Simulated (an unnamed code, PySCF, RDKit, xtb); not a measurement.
# Solving BNH6, step by step

Given the formula BNH6 and nothing else, which arrangement of the atoms is the most stable in the gas at 298.15 K, and what are its properties?

Plan: many cheap relaxations first (GFN2-xTB), then density-functional screening, relaxation at B3LYP-D3(BJ)/6-311G**, vibrations and a final energy. The numbers are computed, not measured.

**1. Possible bonding patterns**

All bonding patterns within simple valence rules are listed by program: one Lewis structure each, at most two rings and one unusual centre or charged pair. O–O, O–halogen and N–halogen bonds and N–N–N chains are not drawn. That gives 1 candidate.

| label | SMILES | spin |
| --- | --- | --- |
| c937 | [BH3-][NH3+] | singlet |

Candidates are built by distance geometry, with a force field where one applies, in up to four conformers (letters a to d).

**2. Search with GFN2-xTB**

All 1 starts are relaxed the same way. One of them, c937a (enumerated, embedded by distance geometry and UFF), in full:

File start.xyz:

```xyz
8
c937a
B     -0.881736    -0.953777    -1.715601
N     -0.053078    -0.165935    -0.692296
H     -0.302553    -1.838710    -2.154558
H     -1.910403    -1.316515    -1.209177
H     -1.171442    -0.164398    -2.600161
H     -0.586997     0.613065    -0.301930
H      0.197738    -0.859784     0.101805
H      0.842744     0.151251    -1.118215
```

On the command line:

```console
xtb start.xyz --gfn 2 --opt
```

Output, shortened:

```text
* xtb version 6.7.1
[...]
          :  # basis functions                  14          :
[...]
          :  # electrons                        14          :
[...]
          :  Hamiltonian                  GFN2-xTB          :
[...]
          :  net charge                          0          :
          :  unpaired electrons                  0          :
[...]
   *** convergence criteria satisfied after 11 iterations ***
[...]
   *** GEOMETRY OPTIMIZATION CONVERGED AFTER 7 ITERATIONS ***
[...]
   *** convergence criteria satisfied after 3 iterations ***
[...]
         ::                     SUMMARY                     ::
         :::::::::::::::::::::::::::::::::::::::::::::::::::::
         :: total energy              -7.202430698483 Eh    ::
         :: gradient norm              0.000770467744 Eh/a0 ::
         :: HOMO-LUMO gap              9.080766451951 eV    ::
         ::.................................................::
         :: SCC energy                -7.290835482905 Eh    ::
         :: -> isotropic ES            0.050068389617 Eh    ::
         :: -> anisotropic ES          0.011110942035 Eh    ::
         :: -> anisotropic XC          0.003489641574 Eh    ::
         :: -> dispersion             -0.002687159468 Eh    ::
         :: repulsion energy           0.088404784422 Eh    ::
         :: add. restraining           0.000000000000 Eh    ::
         :: total charge               0.000000000000 e     ::
         :::::::::::::::::::::::::::::::::::::::::::::::::::::
[...]
         7        2.0000           -0.3586692              -9.7599 (HOMO)
         8                         -0.0249572              -0.6791 (LUMO)
[...]
     #   Z          covCN         q      C6AA      α(0)
     1   5          3.596     0.159    19.350     7.219
     2   7          3.382    -0.240    26.250     7.609
     3   1          0.931    -0.175     9.096     4.716
     4   1          0.931    -0.175     9.117     4.721
     5   1          0.931    -0.175     9.109     4.719
     6   1          0.860     0.202     1.095     1.639
     7   1          0.860     0.202     1.095     1.639
     8   1          0.860     0.202     1.095     1.639
[...]
     #   Z sym  total        # sym  WBO       # sym  WBO       # sym  WBO
 ---------------------------------------------------------------------------
     1   5      3.499 --     3      0.962     5      0.961     4      0.961
                             2      0.613
     2   7      3.480 --     8      0.954     7      0.954     6      0.954
                             1      0.613
     3   1      0.969 --     1      0.962
     4   1      0.969 --     1      0.961
     5   1      0.969 --     1      0.961
     6   1      0.959 --     2      0.954
     7   1      0.959 --     2      0.954
     8   1      0.959 --     2      0.954
 ---------------------------------------------------------------------------
[...]
molecular dipole:
                 x           y           z       tot (Debye)
 q only:        1.023       0.875       1.249
   full:        1.320       1.129       1.612       6.023
molecular quadrupole (traceless):
[...]
          | TOTAL ENERGY               -7.202430698483 Eh   |
          | GRADIENT NORM               0.000770467744 Eh/α |
          | HOMO-LUMO GAP               9.080766451951 eV   |
           -------------------------------------------------
[...]
```

**3. Distinct minima at GFN2-xTB**

1 of the 1 relaxations converged. 1 distinct structure remains:

```csv
label,start,SMILES after,spin,energy (kcal/mol)
c937a,drawn,[BH3-][NH3+],singlet,0.0
```

**4. Screening with a density functional**

A choice of the minima (the low ones first, few conformers of a pattern, up to a cap) and the lowest that fell apart get a single point at r2SCAN-D4/def2-SVP on the tight-binding geometry, and one at HF/STO-3G for comparison. The lowest singlets are also tried as triplets at the same geometry (label ending in t). The first, c937a:

File input.yaml:

```yaml
crystal:
  periodic: [false, false, false]
  atoms:
    - {symbol: B, position_ang: [-0.945646, -0.962978, -1.777052]}
    - {symbol: "N", position_ang: [-0.021733, -0.171972, -0.647616]}
    - {symbol: H, position_ang: [-0.273640, -1.866119, -2.162836]}
    - {symbol: H, position_ang: [-1.920711, -1.320987, -1.195212]}
    - {symbol: H, position_ang: [-1.177506, -0.157688, -2.623064]}
    - {symbol: H, position_ang: [-0.554588, 0.609673, -0.286557]}
    - {symbol: H, position_ang: [0.202495, -0.819526, 0.097749]}
    - {symbol: H, position_ang: [0.825603, 0.154794, -1.095544]}
basis:
  gaussian:
    orbitals: def2-SVP
hamiltonian:
  xc: r2scan
  dispersion: d4
scf:
  lower_state_search: off
```

On the command line:

```console
dft run input.yaml --threads 1 --pin off --max-ram 2610MiB --events-out events.jsonl --progress --plain --runs-dir runs
```

Output, shortened:

```text
Warning: RAYON_NUM_THREADS=1 ignored (pool sized by the plan → 1); use --threads N
Functional definition: r2SCAN
  name "r2SCAN"
[...]
674 factors; their error is unknown
[...]
mean field -2260.93743885 eV, -83.0879183592 hartree, gradient 1.2e-6 eV, S^2 0.000000; 0 other end points of the search recorded, 0 dependent functions left out
reference -2260.93744745 eV, -83.0879186752 hartree; 9, 9 occupied and 49, 49 virtual orbitals, 674 factors
Total energy: -2260.95452959 eV, -83.0885464325 hartree
Checks for a lower state left out: stability, starts, cluster_reference, orbital_swaps, neighbouring_geometries, increment
```

It took 1.5 s on 1 thread of Arm Neoverse V2, shared host.

Relative energies in kcal/mol, each column from its lowest structure that stays in one piece:

```csv
label,SMILES,spin,GFN2-xTB,HF/STO-3G,r2SCAN-D4/def2-SVP
c937a,[BH3-][NH3+],singlet,0.0,0.0,0.0
c937at,[BH3-][NH3+],triplet,–,–,169.4
```

**5. Relaxing the best candidates**

2 candidates are relaxed at B3LYP-D3(BJ)/6-311G** (chosen among the lowest in one piece, with other spins of them). The first, c937a:

input.yaml: that of step 4 with these lines changed.

```diff
@@ -13,7 +13,9 @@
   gaussian:
-    orbitals: def2-SVP
+    orbitals: 6-311G_st__st_.json
 hamiltonian:
-  xc: r2scan
-  dispersion: d4
+  xc: {name: B3LYP}
+  dispersion: d3bj
 scf:
   lower_state_search: off
+relax:
+  f_tol: 0.003
```

The basis set 6-311G** is read from a file made from the Basis Set Exchange's data (not shown).

On the command line:

```console
dft run input.yaml --threads 1 --pin off --max-ram 2610MiB --events-out events.jsonl --progress --plain --runs-dir runs
```

Output, shortened:

```text
Warning: RAYON_NUM_THREADS=1 ignored (pool sized by the plan → 1); use --threads N
[...]
Functional definition: B3LYP
  name "B3LYP"
[...]
600 factors; their error is unknown
[...]
mean field -2265.29889772 eV, -83.2481990163 hartree, gradient 4.5e-6 eV, S^2 0.000000; 0 other end points of the search recorded, 0 dependent functions left out
[...]
reference -2265.29911493 eV, -83.2482069986 hartree; 9, 9 occupied and 63, 63 virtual orbitals, 600 factors
relax step   1: F+E_penalty+E_count = -2265.45286472 eV  Δ(F+E_penalty+E_count) = +0.000e0 eV  max|allowed force component| = 4.649e-1 eV/Å  Δτ_max = 0.0000 Å  (13 SCF iters, accepted)
[...]
relax step   4: F+E_penalty+E_count = -2265.48156118 eV  Δ(F+E_penalty+E_count) = -4.167e-4 eV  max|allowed force component| = 6.998e-3 eV/Å  Δτ_max = 0.0064 Å  (12 SCF iters, accepted)
[...]
relax step   5: F+E_penalty+E_count = -2265.48156375 eV  Δ(F+E_penalty+E_count) = -2.566e-6 eV  max|allowed force component| = 5.701e-4 eV/Å  Δτ_max = 0.0002 Å  (10 SCF iters, accepted)
Total energy: -2265.48178174 eV, -83.2549198804 hartree
Atom 0 at    -0.957658    -0.973068    -1.790728 Å, force    -0.000232    -0.000257    -0.000253 eV/Å
Atom 1 at    -0.032056    -0.180557    -0.660236 Å, force    -0.000126    -0.000103    -0.000173 eV/Å
Atom 2 at    -0.264685    -1.885423    -2.173957 Å, force     0.000021     0.000041     0.000016 eV/Å
Atom 3 at    -1.942019    -1.331433    -1.188996 Å, force     0.000020     0.000036     0.000006 eV/Å
Atom 4 at    -1.183744    -0.145458    -2.641269 Å, force     0.000037     0.000012     0.000077 eV/Å
Atom 5 at    -0.532128     0.615343    -0.271349 Å, force    -0.000394     0.000522     0.000225 eV/Å
Atom 6 at     0.215073    -0.799191     0.108516 Å, force     0.000104    -0.000447     0.000434 eV/Å
Atom 7 at     0.831492     0.164985    -1.072114 Å, force     0.000570     0.000197    -0.000332 eV/Å
Dipole moment:     0.639464     0.547522     0.781014 e Å
Checks for a lower state left out: stability, starts, cluster_reference, orbital_swaps, neighbouring_geometries, increment
```

Run time: 4.2 s. Hardware: 1 thread of Arm Neoverse V2, shared host.

Energy change by step (eV): 0.0000, -0.0237, -0.0283, -0.0287, -0.0287.

After the run. Bond lengths: B1–N2 1.662 Å, B1–H3 1.208 Å, B1–H4 1.208 Å, B1–H5 1.208 Å, N2–H6 1.017 Å, N2–H7 1.017 Å, N2–H8 1.017 Å. Some angles: B1–N2–H6 111.1°, B1–N2–H7 111.1°, B1–N2–H8 111.1°, N2–B1–H3 104.9°, N2–B1–H4 104.9°, N2–B1–H5 104.9°, H6–N2–H7 107.8°, H6–N2–H8 107.8°, H7–N2–H8 107.8°, H3–B1–H4 113.7°.

**6. After refinement**

```
 label     spin  r2SCAN-D4/def2-SVP (kcal/mol)  B3LYP-D3(BJ)/6-311G**, relaxed (kcal/mol)   time                           note
 c937a  singlet                            0.0                                        0.0  4.2 s                               
c937at  triplet                          169.4                                      107.2   42 s  fell apart ([BH2][NH3].[H] ‡)
```

‡ marks the bonded skeleton alone, with all bonds drawn single: no Lewis structure was assigned that passes a check against the bond lengths.

c937a: Bond lengths: B1–N2 1.662 Å, B1–H3 1.208 Å, B1–H4 1.208 Å, B1–H5 1.208 Å, N2–H6 1.017 Å, N2–H7 1.017 Å, N2–H8 1.017 Å. Some angles: B1–N2–H6 111.1°, B1–N2–H7 111.1°, B1–N2–H8 111.1°, N2–B1–H3 104.9°, N2–B1–H4 104.9°, N2–B1–H5 104.9°, H6–N2–H7 107.8°, H6–N2–H8 107.8°, H7–N2–H8 107.8°, H3–B1–H4 113.7°.

c937at: Bond lengths: B1–N2 1.624 Å, B1–H3 1.196 Å, B1–H4 1.196 Å, N2–H6 1.017 Å, N2–H7 1.027 Å, N2–H8 1.017 Å. Angles: B1–N2–H6 110.3°, B1–N2–H7 114.4°, B1–N2–H8 110.3°, N2–B1–H3 110.1°, N2–B1–H4 110.1°, H6–N2–H7 107.1°, H6–N2–H8 107.4°, H7–N2–H8 107.1°, H3–B1–H4 123.8°.

**7. Vibrations and thermal terms**

The lowest few in one piece go on as finalists (c937at drops out). Harmonic vibrations at B3LYP-D3(BJ)/6-311G** test each finalist and give the zero-point energy and the thermal terms. The first, c937a:

File input.yaml:

```yaml
crystal:
  periodic: [false, false, false]
  atoms:
    - {symbol: B, position_ang: [-0.957658, -0.973068, -1.790728]}
    - {symbol: "N", position_ang: [-0.032056, -0.180557, -0.660236]}
    - {symbol: H, position_ang: [-0.264685, -1.885423, -2.173957]}
    - {symbol: H, position_ang: [-1.942019, -1.331433, -1.188996]}
    - {symbol: H, position_ang: [-1.183744, -0.145458, -2.641269]}
    - {symbol: H, position_ang: [-0.532128, 0.615343, -0.271349]}
    - {symbol: H, position_ang: [0.215073, -0.799191, 0.108516]}
    - {symbol: H, position_ang: [0.831492, 0.164985, -1.072114]}
basis:
  gaussian:
    orbitals: 6-311G_st__st_.json
total_charge: 0
hamiltonian:
  xc: {name: B3LYP}
  dispersion: d3bj
scf:
  lower_state_search: off
phonons: {}
```

The basis set 6-311G** is read from a file made from the Basis Set Exchange's data (not shown).

On the command line:

```console
dft run input.yaml --threads 1 --pin off --max-ram 2610MiB --events-out events.jsonl --progress --plain --runs-dir runs
```

Output, shortened:

```text
Warning: RAYON_NUM_THREADS=1 ignored (pool sized by the plan → 1); use --threads N
[... 2 set-up lines as earlier in the session ...]
[...]
600 factors; their error is unknown
[...]
mean field -2265.32811756 eV, -83.2492728256 hartree, gradient 2.5e-6 eV, S^2 0.000000; 0 other end points of the search recorded, 0 dependent functions left out
[...]
reference -2265.32833555 eV, -83.2492808369 hartree; 9, 9 occupied and 63, 63 virtual orbitals, 600 factors
[...]
600 factors; their error is unknown
mean field -2265.32801204 eV, -83.2492689480 hartree, gradient 8.7e-7 eV, S^2 0.000000; 0 other end points of the search recorded, 0 dependent functions left out
[...]
reference -2265.32823001 eV, -83.2492769582 hartree; 9, 9 occupied and 63, 63 virtual orbitals, 600 factors
[...]
600 factors; their error is unknown
[...]
Atom 1 at    -0.032056    -0.180557    -0.660236 Å, force    -0.000104    -0.000115    -0.000171 eV/Å
Atom 2 at    -0.264685    -1.885423    -2.173957 Å, force     0.000024     0.000041     0.000014 eV/Å
Atom 3 at    -1.942019    -1.331433    -1.188996 Å, force     0.000023     0.000038     0.000003 eV/Å
Atom 4 at    -1.183744    -0.145458    -2.641269 Å, force     0.000036     0.000017     0.000069 eV/Å
Atom 5 at    -0.532128     0.615343    -0.271349 Å, force    -0.000394     0.000524     0.000227 eV/Å
Atom 6 at     0.215073    -0.799191     0.108516 Å, force     0.000096    -0.000439     0.000426 eV/Å
Atom 7 at     0.831492     0.164985    -1.072114 Å, force     0.000559     0.000198    -0.000328 eV/Å
Dipole moment:     0.639464     0.547522     0.781014 e Å
Vibrations: 276.74 643.75 654.92 655.00 1072.16 1072.17 1188.91 1188.94 1191.67 1343.34 1670.86 1670.87 2439.67 2491.47 2491.48 3460.71 3561.42 3561.45 cm⁻¹, zero-point energy 1.899160 eV
Checks for a lower state left out: stability, starts, cluster_reference, orbital_swaps, neighbouring_geometries, increment
```

Wall time 34 s (1 thread of Arm Neoverse V2, shared host).

**8. Zero-point energy and free-energy terms**

At 298.15 K and 1 atm, ideal gas, rigid rotor and harmonic oscillator:

```
label        SMILES     spin  point group  lowest mode (cm⁻¹)  zero-point (kcal/mol)  G − E (kcal/mol)
c937a  [BH3-][NH3+]  singlet          C3v                 277                   43.8              29.7
```

**9. Last filter: a higher level**

Each finalist gets a single point at CCSD(T)/def2-TZVPP.

c937a, CCSD(T)/def2-TZVPP:

input.yaml: that of step 7 with these lines changed.

```diff
@@ -13,9 +13,5 @@
   gaussian:
-    orbitals: 6-311G_st__st_.json
-total_charge: 0
-hamiltonian:
-  xc: {name: B3LYP}
-  dispersion: d3bj
-scf:
-  lower_state_search: off
-phonons: {}
+    orbitals: def2-TZVPP
+correlation:
+  method: ccsd_t
+  frozen_orbitals: {H: 0, "N": 1, B: 1}
```

On the command line:

```console
dft run input.yaml --threads 1 --pin off --max-ram 2610MiB --events-out events.jsonl --progress --plain --runs-dir runs
```

Output, shortened:

```text
Warning: RAYON_NUM_THREADS=1 ignored (pool sized by the plan → 1); use --threads N
Functional definition: HF
  name "HF"
[...]
826 factors; integrals over basis functions are off by at most 1.1e-3 eV
[...]
mean field -2249.16041240 eV, -82.6551206199 hartree, gradient 2.9e-6 eV, S^2 0.000000; 0 other end points of the search recorded, 0 dependent functions left out
2 core orbitals not correlated: weight in the atoms' cores, before any rotation towards them, 1.000 or more for the frozen orbitals, at most 0.000 for the correlated occupied ones
reference -2249.16041240 eV, -82.6551206199 hartree; 7, 7 occupied and 137, 137 virtual orbitals, 826 factors
second order -9.98511125 eV of doubles, -0.00000000 eV of singles
cycle   1  -10.53250678 eV  change   -5.5e-1 eV  update   5.8e-2
[...]
cycle   8  -10.82566079 eV  change   -1.4e-6 eV  update   8.4e-6
perturbative correction -0.33670095 eV, -0.0123735316 hartree
Total energy: -2260.32277413 eV, -83.0653298476 hartree
```

Wall time 14 s (1 thread of Arm Neoverse V2, shared host); peak memory 0.9 GiB.

**10. The ranking**

Energies in kcal/mol from c937a; G adds the thermal terms to the CCSD(T)/def2-TZVPP energy. The columns left of the relaxed level are at the tight-binding geometries.

```
label        SMILES     spin  GFN2-xTB  HF/STO-3G  r2SCAN-D4/def2-SVP  B3LYP-D3(BJ)/6-311G**  HF/def2-TZVPP  MP2/def2-TZVPP  CCSD(T)/def2-TZVPP    G  share at equilibrium     T1
c937a  [BH3-][NH3+]  singlet       0.0        0.0                 0.0                    0.0            0.0             0.0                 0.0  0.0               100.0 %  0.008
```

Lowest found: c937a, `[BH3-][NH3+]`, a singlet of point group C3v. Bond lengths: B1–N2 1.662 Å, B1–H3 1.208 Å, B1–H4 1.208 Å, B1–H5 1.208 Å, N2–H6 1.017 Å, N2–H7 1.017 Å, N2–H8 1.017 Å. Some angles: B1–N2–H6 111.1°, B1–N2–H7 111.1°, B1–N2–H8 111.1°, N2–B1–H3 104.9°, N2–B1–H4 104.9°, N2–B1–H5 104.9°, H6–N2–H7 107.8°, H6–N2–H8 107.8°, H7–N2–H8 107.8°, H3–B1–H4 113.7°.

```xyz
8

B    -0.9577   -0.9731   -1.7907
N    -0.0321   -0.1806   -0.6602
H    -0.2647   -1.8854   -2.1740
H    -1.9420   -1.3314   -1.1890
H    -1.1837   -0.1455   -2.6413
H    -0.5321    0.6153   -0.2713
H     0.2151   -0.7992    0.1085
H     0.8315    0.1650   -1.0721
```

**11. Density, orbitals and dipole (PBE0/def2-TZVPD)**

input.yaml: that of step 9 with these lines changed.

```diff
@@ -4,3 +4,3 @@
     - {symbol: B, position_ang: [-0.957658, -0.973068, -1.790728]}
-    - {symbol: "N", position_ang: [-0.032056, -0.180557, -0.660236]}
+    - {symbol: N, position_ang: [-0.032056, -0.180557, -0.660236]}
     - {symbol: H, position_ang: [-0.264685, -1.885423, -2.173957]}
@@ -12,6 +12,4 @@
 basis:
-  gaussian:
-    orbitals: def2-TZVPP
-correlation:
-  method: ccsd_t
-  frozen_orbitals: {H: 0, "N": 1, B: 1}
+  gaussian: {orbitals: def2-TZVPD}
+hamiltonian: {xc: {name: PBE0}}
+output: {forces: true, orbitals: {seedname: orbitals}}
```

On the command line:

```console
dft run input.yaml --threads 1 --pin off --max-ram 2610MiB --events-out events.jsonl --progress --plain --runs-dir runs
```

Output, shortened:

```text
Warning: RAYON_NUM_THREADS=1 ignored (pool sized by the plan → 1); use --threads N
Functional definition: PBE0
  name "PBE0"
[...]
650 factors; their error is unknown
[...]
mean field -2262.24478289 eV, -83.1359623666 hartree, gradient 2.3e-5 eV, S^2 0.000000; 0 other end points of the search recorded, 0 dependent functions left out
[...]
reference -2262.24481631 eV, -83.1359635949 hartree; 9, 9 occupied and 119, 119 virtual orbitals, 650 factors
Total energy: -2262.24481631 eV, -83.1359635949 hartree
Atom 0 at    -0.957658    -0.973068    -1.790728 Å, force     0.191626     0.164000     0.234084 eV/Å
Atom 1 at    -0.032056    -0.180557    -0.660236 Å, force    -0.058746    -0.050182    -0.071676 eV/Å
Atom 2 at    -0.264685    -1.885423    -2.173957 Å, force     0.044404    -0.061665    -0.027203 eV/Å
Atom 3 at    -1.942019    -1.331433    -1.188996 Å, force    -0.066562    -0.024901     0.037986 eV/Å
Atom 4 at    -1.183744    -0.145458    -2.641269 Å, force    -0.016414     0.053491    -0.057968 eV/Å
Atom 5 at    -0.532128     0.615343    -0.271349 Å, force     0.035979    -0.086459    -0.051818 eV/Å
Atom 6 at     0.215073    -0.799191     0.108516 Å, force    -0.035667     0.049005    -0.088222 eV/Å
Atom 7 at     0.831492     0.164985    -1.072114 Å, force    -0.094619    -0.043289     0.024817 eV/Å
Dipole moment:     0.612610     0.524530     0.748217 e Å
```

Run time: 2.3 s. Hardware: 1 thread of Arm Neoverse V2, shared host.

[end of part 1 of 2]
